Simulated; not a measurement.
## Molecular dynamics of C$_{2}$H$_{7}$B

The input (input.yaml):

```yaml
crystal:
  periodic: [false, false, false]
  atoms:
    - { symbol: B, position_ang: [-0.062409, -0.051842, 0.037092] }
    - { symbol: C, position_ang: [0.008184, 0.084488, 1.588816] }
    - { symbol: H, position_ang: [-0.569298, 0.984623, 1.920797] }
    - { symbol: H, position_ang: [-0.495345, -0.790637, 2.058549] }
    - { symbol: H, position_ang: [1.052873, 0.149508, 1.924114] }
    - { symbol: H, position_ang: [0.994546, 0.123766, -0.564822] }
    - { symbol: C, position_ang: [-1.387626, -0.084756, -0.78934] }
    - { symbol: H, position_ang: [-1.290974, -0.90418, -1.54701] }
    - { symbol: H, position_ang: [-2.336038, -0.253673, -0.247621] }
    - { symbol: H, position_ang: [-1.407172, 0.94269, -1.259969] }
basis:
  gaussian: { orbitals: def2-SVPD }
hamiltonian:
  xc: pbe0
  dispersion: d4
md:
  timestep: 0.5
  n_steps: 150
  ensemble: nve
  temperature: 1000.0
  initial_velocities: maxwell_boltzmann
  seed: 651442
  masses: [{ species: H, mass: 10.0 }]
```

Run as:

```bash
$ dft run input.yaml --threads 2 --pin off --max-ram 3072MiB --backend cpu --events-out ev --progress --plain --runs-dir out
```

It goes on from the last frame of an earlier run, with new velocities.

Output, in part (one step line in 2, the closing report, with atoms numbered from 0):

```
md step     0: t =     0.00 fs  T =  1000.0 K  F+E_penalty+E_count = -2858.72298916 eV  E_kin = 1.034080 eV  conserved = -2857.68890917 eV  (24 SCF iters)
md step     2: t =     1.00 fs  T =   937.7 K  F+E_penalty+E_count = -2858.65833848 eV  E_kin = 0.969636 eV  conserved = -2857.68870286 eV  (28 SCF iters)
md step     4: t =     2.00 fs  T =   840.4 K  F+E_penalty+E_count = -2858.55751251 eV  E_kin = 0.869083 eV  conserved = -2857.68842906 eV  (28 SCF iters)
md step     6: t =     3.00 fs  T =   724.1 K  F+E_penalty+E_count = -2858.43695596 eV  E_kin = 0.748810 eV  conserved = -2857.68814624 eV  (28 SCF iters)
md step     8: t =     4.00 fs  T =   605.5 K  F+E_penalty+E_count = -2858.31401554 eV  E_kin = 0.626117 eV  conserved = -2857.68789899 eV  (29 SCF iters)
md step    10: t =     5.00 fs  T =   499.4 K  F+E_penalty+E_count = -2858.20408588 eV  E_kin = 0.516371 eV  conserved = -2857.68771448 eV  (29 SCF iters)
md step    12: t =     6.00 fs  T =   417.0 K  F+E_penalty+E_count = -2858.11879386 eV  E_kin = 0.431189 eV  conserved = -2857.68760438 eV  (30 SCF iters)
md step    14: t =     7.00 fs  T =   365.1 K  F+E_penalty+E_count = -2858.06514728 eV  E_kin = 0.377578 eV  conserved = -2857.68756924 eV  (30 SCF iters)
md step    16: t =     8.00 fs  T =   346.0 K  F+E_penalty+E_count = -2858.04541448 eV  E_kin = 0.357812 eV  conserved = -2857.68760273 eV  (26 SCF iters)
md step    18: t =     9.00 fs  T =   357.6 K  F+E_penalty+E_count = -2858.05748420 eV  E_kin = 0.369790 eV  conserved = -2857.68769453 eV  (29 SCF iters)
md step    20: t =    10.00 fs  T =   394.3 K  F+E_penalty+E_count = -2858.09553185 eV  E_kin = 0.407701 eV  conserved = -2857.68783111 eV  (29 SCF iters)
md step    22: t =    11.00 fs  T =   447.7 K  F+E_penalty+E_count = -2858.15092698 eV  E_kin = 0.462932 eV  conserved = -2857.68799516 eV  (29 SCF iters)
md step    24: t =    12.00 fs  T =   507.9 K  F+E_penalty+E_count = -2858.21339722 eV  E_kin = 0.525233 eV  conserved = -2857.68816471 eV  (28 SCF iters)
md step    26: t =    13.00 fs  T =   564.9 K  F+E_penalty+E_count = -2858.27247146 eV  E_kin = 0.584158 eV  conserved = -2857.68831383 eV  (28 SCF iters)
md step    28: t =    14.00 fs  T =   609.9 K  F+E_penalty+E_count = -2858.31914236 eV  E_kin = 0.630727 eV  conserved = -2857.68841552 eV  (28 SCF iters)
md step    30: t =    15.00 fs  T =   637.4 K  F+E_penalty+E_count = -2858.34753123 eV  E_kin = 0.659083 eV  conserved = -2857.68844810 eV  (28 SCF iters)
md step    32: t =    16.00 fs  T =   645.7 K  F+E_penalty+E_count = -2858.35615823 eV  E_kin = 0.667754 eV  conserved = -2857.68840391 eV  (28 SCF iters)
md step    34: t =    17.00 fs  T =   638.3 K  F+E_penalty+E_count = -2858.34832527 eV  E_kin = 0.660030 eV  conserved = -2857.68829567 eV  (28 SCF iters)
md step    36: t =    18.00 fs  T =   621.9 K  F+E_penalty+E_count = -2858.33123127 eV  E_kin = 0.643074 eV  conserved = -2857.68815704 eV  (28 SCF iters)
md step    38: t =    19.00 fs  T =   605.2 K  F+E_penalty+E_count = -2858.31382148 eV  E_kin = 0.625787 eV  conserved = -2857.68803430 eV  (29 SCF iters)
md step    40: t =    20.00 fs  T =   595.6 K  F+E_penalty+E_count = -2858.30391919 eV  E_kin = 0.615949 eV  conserved = -2857.68797027 eV  (29 SCF iters)
md step    42: t =    21.00 fs  T =   597.3 K  F+E_penalty+E_count = -2858.30560692 eV  E_kin = 0.617619 eV  conserved = -2857.68798823 eV  (28 SCF iters)
md step    44: t =    22.00 fs  T =   609.0 K  F+E_penalty+E_count = -2858.31782244 eV  E_kin = 0.629739 eV  conserved = -2857.68808386 eV  (28 SCF iters)
md step    46: t =    23.00 fs  T =   625.1 K  F+E_penalty+E_count = -2858.33465343 eV  E_kin = 0.646425 eV  conserved = -2857.68822826 eV  (28 SCF iters)
md step    48: t =    24.00 fs  T =   637.0 K  F+E_penalty+E_count = -2858.34712299 eV  E_kin = 0.658742 eV  conserved = -2857.68838099 eV  (28 SCF iters)
md step    50: t =    25.00 fs  T =   635.6 K  F+E_penalty+E_count = -2858.34576387 eV  E_kin = 0.657262 eV  conserved = -2857.68850139 eV  (28 SCF iters)
md step    52: t =    26.00 fs  T =   613.8 K  F+E_penalty+E_count = -2858.32324400 eV  E_kin = 0.634689 eV  conserved = -2857.68855522 eV  (28 SCF iters)
md step    54: t =    27.00 fs  T =   568.7 K  F+E_penalty+E_count = -2858.27656344 eV  E_kin = 0.588045 eV  conserved = -2857.68851882 eV  (25 SCF iters)
md step    56: t =    28.00 fs  T =   503.0 K  F+E_penalty+E_count = -2858.20855656 eV  E_kin = 0.520174 eV  conserved = -2857.68838216 eV  (28 SCF iters)
md step    58: t =    29.00 fs  T =   425.7 K  F+E_penalty+E_count = -2858.12840574 eV  E_kin = 0.440248 eV  conserved = -2857.68815789 eV  (28 SCF iters)
md step    60: t =    30.00 fs  T =   350.8 K  F+E_penalty+E_count = -2858.05066713 eV  E_kin = 0.362776 eV  conserved = -2857.68789074 eV  (28 SCF iters)
md step    62: t =    31.00 fs  T =   294.7 K  F+E_penalty+E_count = -2857.99234893 eV  E_kin = 0.304694 eV  conserved = -2857.68765475 eV  (28 SCF iters)
md step    64: t =    32.00 fs  T =   271.5 K  F+E_penalty+E_count = -2857.96829262 eV  E_kin = 0.280763 eV  conserved = -2857.68752975 eV  (29 SCF iters)
md step    66: t =    33.00 fs  T =   288.9 K  F+E_penalty+E_count = -2857.98628789 eV  E_kin = 0.298722 eV  conserved = -2857.68756612 eV  (28 SCF iters)
md step    68: t =    34.00 fs  T =   344.5 K  F+E_penalty+E_count = -2858.04404275 eV  E_kin = 0.356284 eV  conserved = -2857.68775828 eV  (28 SCF iters)
md step    70: t =    35.00 fs  T =   426.9 K  F+E_penalty+E_count = -2858.12952622 eV  E_kin = 0.441479 eV  conserved = -2857.68804678 eV  (28 SCF iters)
md step    72: t =    36.00 fs  T =   518.6 K  F+E_penalty+E_count = -2858.22459207 eV  E_kin = 0.536249 eV  conserved = -2857.68834344 eV  (26 SCF iters)
md step    74: t =    37.00 fs  T =   601.3 K  F+E_penalty+E_count = -2858.31037389 eV  E_kin = 0.621809 eV  conserved = -2857.68856481 eV  (28 SCF iters)
md step    76: t =    38.00 fs  T =   661.3 K  F+E_penalty+E_count = -2858.37250989 eV  E_kin = 0.683854 eV  conserved = -2857.68865544 eV  (28 SCF iters)
md step    78: t =    39.00 fs  T =   692.4 K  F+E_penalty+E_count = -2858.40463509 eV  E_kin = 0.716032 eV  conserved = -2857.68860318 eV  (28 SCF iters)
md step    80: t =    40.00 fs  T =   697.0 K  F+E_penalty+E_count = -2858.40919085 eV  E_kin = 0.720749 eV  conserved = -2857.68844207 eV  (28 SCF iters)
md step    82: t =    41.00 fs  T =   683.9 K  F+E_penalty+E_count = -2858.39540849 eV  E_kin = 0.707169 eV  conserved = -2857.68823908 eV  (28 SCF iters)
md step    84: t =    42.00 fs  T =   664.5 K  F+E_penalty+E_count = -2858.37524748 eV  E_kin = 0.687178 eV  conserved = -2857.68806991 eV  (28 SCF iters)
md step    86: t =    43.00 fs  T =   648.7 K  F+E_penalty+E_count = -2858.35883175 eV  E_kin = 0.670845 eV  conserved = -2857.68798669 eV  (28 SCF iters)
md step    88: t =    44.00 fs  T =   641.4 K  F+E_penalty+E_count = -2858.35123384 eV  E_kin = 0.663235 eV  conserved = -2857.68799907 eV  (28 SCF iters)
md step    90: t =    45.00 fs  T =   641.9 K  F+E_penalty+E_count = -2858.35180168 eV  E_kin = 0.663725 eV  conserved = -2857.68807624 eV  (28 SCF iters)
md step    92: t =    46.00 fs  T =   645.7 K  F+E_penalty+E_count = -2858.35587425 eV  E_kin = 0.667704 eV  conserved = -2857.68817009 eV  (28 SCF iters)
md step    94: t =    47.00 fs  T =   647.3 K  F+E_penalty+E_count = -2858.35758965 eV  E_kin = 0.669349 eV  conserved = -2857.68824081 eV  (28 SCF iters)
md step    96: t =    48.00 fs  T =   642.1 K  F+E_penalty+E_count = -2858.35228614 eV  E_kin = 0.664015 eV  conserved = -2857.68827088 eV  (28 SCF iters)
md step    98: t =    49.00 fs  T =   628.0 K  F+E_penalty+E_count = -2858.33764904 eV  E_kin = 0.649386 eV  conserved = -2857.68826313 eV  (28 SCF iters)
md step   100: t =    50.00 fs  T =   604.8 K  F+E_penalty+E_count = -2858.31365025 eV  E_kin = 0.625420 eV  conserved = -2857.68823022 eV  (28 SCF iters)
md step   102: t =    51.00 fs  T =   574.1 K  F+E_penalty+E_count = -2858.28186621 eV  E_kin = 0.593682 eV  conserved = -2857.68818468 eV  (28 SCF iters)
md step   104: t =    52.00 fs  T =   538.3 K  F+E_penalty+E_count = -2858.24476290 eV  E_kin = 0.556629 eV  conserved = -2857.68813404 eV  (29 SCF iters)
md step   106: t =    53.00 fs  T =   500.1 K  F+E_penalty+E_count = -2858.20522992 eV  E_kin = 0.517148 eV  conserved = -2857.68808172 eV  (29 SCF iters)
md step   108: t =    54.00 fs  T =   462.6 K  F+E_penalty+E_count = -2858.16635113 eV  E_kin = 0.478322 eV  conserved = -2857.68802954 eV  (29 SCF iters)
md step   110: t =    55.00 fs  T =   428.7 K  F+E_penalty+E_count = -2858.13127370 eV  E_kin = 0.443294 eV  conserved = -2857.68797957 eV  (26 SCF iters)
md step   112: t =    56.00 fs  T =   401.5 K  F+E_penalty+E_count = -2858.10306787 eV  E_kin = 0.415133 eV  conserved = -2857.68793443 eV  (29 SCF iters)
md step   114: t =    57.00 fs  T =   383.6 K  F+E_penalty+E_count = -2858.08455613 eV  E_kin = 0.396659 eV  conserved = -2857.68789695 eV  (28 SCF iters)
md step   116: t =    58.00 fs  T =   377.4 K  F+E_penalty+E_count = -2858.07813393 eV  E_kin = 0.390264 eV  conserved = -2857.68786972 eV  (28 SCF iters)
md step   118: t =    59.00 fs  T =   384.6 K  F+E_penalty+E_count = -2858.08559148 eV  E_kin = 0.397736 eV  conserved = -2857.68785513 eV  (29 SCF iters)
md step   120: t =    60.00 fs  T =   406.2 K  F+E_penalty+E_count = -2858.10793238 eV  E_kin = 0.420076 eV  conserved = -2857.68785615 eV  (29 SCF iters)
md step   122: t =    61.00 fs  T =   442.2 K  F+E_penalty+E_count = -2858.14519455 eV  E_kin = 0.457319 eV  conserved = -2857.68787513 eV  (28 SCF iters)
md step   124: t =    62.00 fs  T =   491.6 K  F+E_penalty+E_count = -2858.19630319 eV  E_kin = 0.508390 eV  conserved = -2857.68791359 eV  (28 SCF iters)
md step   126: t =    63.00 fs  T =   552.2 K  F+E_penalty+E_count = -2858.25898797 eV  E_kin = 0.571016 eV  conserved = -2857.68797155 eV  (28 SCF iters)
md step   128: t =    64.00 fs  T =   620.6 K  F+E_penalty+E_count = -2858.32978460 eV  E_kin = 0.641736 eV  conserved = -2857.68804816 eV  (29 SCF iters)
md step   130: t =    65.00 fs  T =   692.3 K  F+E_penalty+E_count = -2858.40408643 eV  E_kin = 0.715943 eV  conserved = -2857.68814336 eV  (28 SCF iters)
md step   132: t =    66.00 fs  T =   761.9 K  F+E_penalty+E_count = -2858.47615923 eV  E_kin = 0.787901 eV  conserved = -2857.68825823 eV  (28 SCF iters)
md step   134: t =    67.00 fs  T =   822.7 K  F+E_penalty+E_count = -2858.53912720 eV  E_kin = 0.850737 eV  conserved = -2857.68839052 eV  (28 SCF iters)
md step   136: t =    68.00 fs  T =   867.1 K  F+E_penalty+E_count = -2858.58521462 eV  E_kin = 0.896689 eV  conserved = -2857.68852541 eV  (28 SCF iters)
md step   138: t =    69.00 fs  T =   887.8 K  F+E_penalty+E_count = -2858.60672855 eV  E_kin = 0.918098 eV  conserved = -2857.68863035 eV  (28 SCF iters)
md step   140: t =    70.00 fs  T =   879.4 K  F+E_penalty+E_count = -2858.59804348 eV  E_kin = 0.909381 eV  conserved = -2857.68866200 eV  (28 SCF iters)
md step   142: t =    71.00 fs  T =   840.9 K  F+E_penalty+E_count = -2858.55817422 eV  E_kin = 0.869590 eV  conserved = -2857.68858471 eV  (28 SCF iters)
md step   144: t =    72.00 fs  T =   777.9 K  F+E_penalty+E_count = -2858.49275659 eV  E_kin = 0.804360 eV  conserved = -2857.68839688 eV  (28 SCF iters)
md step   146: t =    73.00 fs  T =   701.9 K  F+E_penalty+E_count = -2858.41397723 eV  E_kin = 0.725833 eV  conserved = -2857.68814435 eV  (28 SCF iters)
md step   148: t =    74.00 fs  T =   628.4 K  F+E_penalty+E_count = -2858.33770953 eV  E_kin = 0.649800 eV  conserved = -2857.68790908 eV  (25 SCF iters)
md step   150: t =    75.00 fs  T =   571.3 K  F+E_penalty+E_count = -2858.27858173 eV  E_kin = 0.590809 eV  conserved = -2857.68777298 eV  (25 SCF iters)
Total energy: -2858.27861264 eV, -105.0398016035 hartree
Atom 0 at     0.039532     0.122098    -0.003536 Å, force    -3.385676    -1.636614     1.162451 eV/Å
Atom 1 at     0.067720     0.152489     1.544655 Å, force    -1.579174    -1.386424    -0.902740 eV/Å
Atom 2 at    -0.648086     0.821612     1.928021 Å, force    -1.394875     1.299768     0.766405 eV/Å
Atom 3 at    -0.366314    -0.832852     1.868247 Å, force     0.114367     0.304390    -0.424930 eV/Å
Atom 4 at     0.926719     0.247727     2.115821 Å, force     2.370196     0.416282     0.884890 eV/Å
Atom 5 at     1.008725    -0.066470    -0.509248 Å, force     2.503850    -0.010999    -1.875887 eV/Å
Atom 6 at    -1.374039    -0.099781    -0.792737 Å, force     0.878326     0.681986     1.789120 eV/Å
Atom 7 at    -1.409456    -0.906497    -1.511716 Å, force     0.213716    -0.334993    -0.477617 eV/Å
Atom 8 at    -2.308923    -0.100675    -0.197260 Å, force     0.432341    -0.283368     0.224417 eV/Å
Atom 9 at    -1.452099     0.837593    -1.308785 Å, force    -0.153070     0.949973    -1.146109 eV/Å
Dipole moment:    -0.063069     0.052315     0.057912 e Å
```

The run went to its last step. The conserved energy stayed within 0.14 meV per atom of its start (net change 0.11 meV per atom), so the integration is sound. A run of 0.075 ps of so small a system gives no equilibrium averages.

The same pairs are bonded in the first frame and the last. Pairs count as bonded within 1.25 times the sum of covalent radii (0.12 Å more for H–H).

Last frame:

```xyz
10
Properties=species:S:1:pos:R:3
B 0.040 0.122 -0.004
C 0.068 0.152 1.545
H -0.648 0.822 1.928
H -0.366 -0.833 1.868
H 0.927 0.248 2.116
H 1.009 -0.067 -0.509
C -1.374 -0.100 -0.793
H -1.409 -0.906 -1.512
H -2.309 -0.101 -0.197
H -1.452 0.838 -1.309
```

Time of the run: 4.4 min on 2 threads of Intel(R) Xeon(R) Platinum 8488C (Sapphire Rapids) (shared host), peak memory 0.23 GiB.
